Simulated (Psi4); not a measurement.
# CH4MgO (MgMe(OH)) at SCAN/cc-pVDZ (sweep point 1)

Aim: the energy change on altering one bond length of CH4MgO (MgMe(OH)) at SCAN/cc-pVDZ (sweep point 1), from 2 runs. 

Program for the calculation: Psi4 1.11.

## Step 1: The structure to begin with

CH4MgO: 7 atoms, total charge 0, spin state singlet. SMILES: `[CH3][Mg][OH]`. The shape comes from GFN2-xTB, which is rough for such elements, and wasn't checked as a minimum.

Bond lengths: Mg1–C2 2.068 Å, Mg1–O6 1.695 Å, C2–H3 1.083 Å, C2–H4 1.083 Å, C2–H5 1.083 Å, O6–H7 0.950 Å. Angles: C2–Mg1–O6 131.5°, Mg1–C2–H3 107.7°, Mg1–C2–H4 109.4°, Mg1–C2–H5 110.2°, Mg1–O6–H7 177.1°, H3–C2–H4 109.6°, H3–C2–H5 110.0°, H4–C2–H5 109.9°.

## Step 2: A single-point energy at SCAN/cc-pVDZ (sweep point 1)

File ch4mgo.py:

```python
import psi4

psi4.set_memory('1600 MB')
psi4.set_num_threads(1)
psi4.core.set_output_file('output.dat', False)

mol = psi4.geometry("""
0 1
Mg    -0.631570     0.315190    -0.766610
C     -0.119410     0.091970     1.224780
H      0.955530    -0.028010     1.277280
H     -0.604080    -0.790690     1.624220
H     -0.422580     0.965470     1.789360
O      0.168850    -0.141090    -2.189090
H      0.653260    -0.412820    -2.959940
units angstrom
symmetry c1
""")

psi4.set_options({
    'basis': 'cc-pVDZ',
    'puream': True,
    'scf_type': 'pk',
    'dft_radial_points': 99,
    'dft_spherical_points': 590,
})

E, wfn = psi4.energy('scan', molecule=mol, return_wfn=True)
print(f'scan energy: {E:.10f} Eh')
```

Command:

```
$ python ch4mgo.py
```

output.dat:

```text
=> Loading Basis Set <=

    Name: CC-PVDZ
    Role: ORBITAL
    Keyword: BASIS

         ---------------------------------------------------------
                                   SCF
                              RKS Reference
                        1 Threads,   1525 MiB Core
         ---------------------------------------------------------

  ==> Geometry <==

    Molecular point group: c1
    Full point group: C1

    Geometry (in Angstrom), charge = 0, multiplicity = 1:

       Center              X                  Y                   Z               Mass
    ------------   -----------------  -----------------  -----------------  -----------------
         MG          -0.394229738262     0.205593620120    -0.106748781013    23.985041697000
         C            0.117930261738    -0.017626379880     1.884641218987    12.000000000000
         H            1.192870261738    -0.137606379880     1.937141218987     1.007825032230
         H           -0.366739738262    -0.900286379880     2.284081218987     1.007825032230
         H           -0.185239738262     0.855873620120     2.449221218987     1.007825032230
         O            0.406190261738    -0.250686379880    -1.529228781013    15.994914619570
         H            0.890600261738    -0.522416379880    -2.300078781013     1.007825032230

[... 76 lines left out ...]
    Weights Tolerance      =       1.00E-15
[... 49 lines left out ...]
   @RKS iter SAD:  -314.99847025798584   -3.14998e+02   0.00000e+00
[... 1 line left out ...]
   @RKS iter   2:  -311.96174058063713    3.18365e+00   3.58141e-02 DIIS/ADIIS
[... 1 line left out ...]
   @RKS iter   4:  -315.72637571076359   -8.75173e-02   4.85258e-03 DIIS/ADIIS
[... 1 line left out ...]
   @RKS iter   6:  -315.78310895684439   -5.69038e-04   1.34480e-04 DIIS/ADIIS
[... 1 line left out ...]
   @RKS iter   8:  -315.78314835649763   -1.57460e-06   4.21205e-06 DIIS
[... 1 line left out ...]
  Energy and wave function converged.
[... 24 lines left out ...]

    Final Occupation by Irrep:
              A
    DOCC [    15 ]
    NA   [    15 ]
    NB   [    15 ]

  @RKS Final Energy:  -315.78314840839482

   => Energetics <=

    Nuclear Repulsion Energy =             83.9420611845541771
    One-Electron Energy =                -604.9853571864173318
    Two-Electron Energy =                 237.3545905654343642
    DFT Exchange-Correlation Energy =     -32.0944429719660320
    Empirical Dispersion Energy =           0.0000000000000000
    VV10 Nonlocal Energy =                  0.0000000000000000
    Total Energy =                       -315.7831484083948226

Computation Completed

Properties will be evaluated at   0.000000,   0.000000,   0.000000 [a0]

Properties computed using the SCF density matrix

 Multipole Moments:

 ------------------------------------------------------------------------------------
     Multipole            Electronic (a.u.)      Nuclear  (a.u.)        Total (a.u.)
 ------------------------------------------------------------------------------------

 L = 1.  Multiply by 2.5417464519 to convert [e a0] to [Debye]
 Dipole X            :         -2.1930034            1.4321060           -0.7608974
 Dipole Y            :          1.0532248           -0.6586856            0.3945392
 Dipole Z            :         -4.4367899            4.0882270           -0.3485629
 Magnitude           :                                                    0.9252687

 ------------------------------------------------------------------------------------

	total time  =         29 seconds =       0.48 minutes
```

The script printed:

```text
scan energy: -315.7831484084 Eh
```

Wall time 31 s (1 thread of Intel Xeon Platinum 8375C at 2.90GHz (Ice Lake), shared host); peak memory 1.2 GiB.

## Step 3: The distorted shape

File ch4mgo.py:

```python
import psi4

psi4.set_memory('1600 MB')
psi4.set_num_threads(1)
psi4.set_output_file('output.dat', False)

mol = psi4.geometry("""
Mg    -0.243855     1.021281    -1.086145
C      0.268305     0.798061     0.905245
H      1.343245     0.678081     0.957745
H     -0.604080    -0.790690     1.624220
H     -0.034865     1.671561     1.469825
O      0.556565     0.565001    -2.508625
H      1.040975     0.293271    -3.279475
units angstrom
symmetry c1
""")

psi4.set_options(dict(basis='cc-pVDZ', puream=True, scf_type='pk', dft_radial_points=99, dft_spherical_points=590))

result, w = psi4.energy('scan', return_wfn=True)
print(f'scan energy: {result:.10f} Eh')
```

Command:

```
$ python ch4mgo.py
```

output.dat (excerpt; [...] marks lines left out):

```text
[...]
   @RKS iter   2:  -311.06532349462395    3.78387e+00   3.68209e-02 ADIIS/DIIS
[...]
   @RKS iter  10:  -315.66499963304187   -1.79938e-07   1.23281e-06 DIIS
[...]
  @RKS Final Energy:  -315.66499963829449
   => Energetics <=
    Nuclear Repulsion Energy =             81.8422500268188600
    One-Electron Energy =                -600.4791872978817082
    Two-Electron Energy =                 234.8957561828954113
    DFT Exchange-Correlation Energy =     -31.9238185501270699
    Empirical Dispersion Energy =           0.0000000000000000
    VV10 Nonlocal Energy =                  0.0000000000000000
    Total Energy =                       -315.6649996382944892
[...]
 Multipole Moments:
 ------------------------------------------------------------------------------------
     Multipole            Electronic (a.u.)      Nuclear  (a.u.)        Total (a.u.)
 ------------------------------------------------------------------------------------
 L = 1.  Multiply by 2.5417464519 to convert [e a0] to [Debye]
 Dipole X            :         -1.6980307            1.0949272           -0.6031035
 Dipole Y            :          2.0975705           -1.2727420            0.8248285
 Dipole Z            :         -4.9900277            4.3661126           -0.6239151
 Magnitude           :                                                    1.1972243
[...]
```

Standard output:

```text
scan energy: -315.6649996383 Eh
```

Wall time 33 s (1 thread of Intel Xeon Platinum 8375C at 2.90GHz (Ice Lake), shared host); peak memory 1.2 GiB.

## Step 4: Summary of results

Level: SCAN/cc-pVDZ (sweep point 1).

| quantity | value |
| --- | --- |
| first shape: total energy | -315.78315 Eh |
| first shape: dipole moment | 2.35 D |
| first shape: HOMO energy | -5.70 eV |
| first shape: LUMO energy | -1.68 eV |
| first shape: HOMO–LUMO gap | 4.03 eV |
| distorted shape: total energy | -315.66500 Eh |
| distorted shape: dipole moment | 3.04 D |
| distorted shape: HOMO energy | -5.84 eV |
| distorted shape: LUMO energy | -2.24 eV |
| distorted shape: HOMO–LUMO gap | 3.60 eV |
| energy change with the C2–H4 bond stretched from 1.083 to 1.950 Å | 3.215 eV |

One bond (distorted shape) is far stretched, which a spin-restricted single reference describes badly; a broken-symmetry solution may lie lower. With the C2–H4 bond stretched from 1.083 to 1.950 Å the energy rises by 3.21 eV (74 kcal/mol). The first shape isn't relaxed at this level, so the change isn't measured from a minimum. A restricted reference can't describe the breaking bond well at this length.
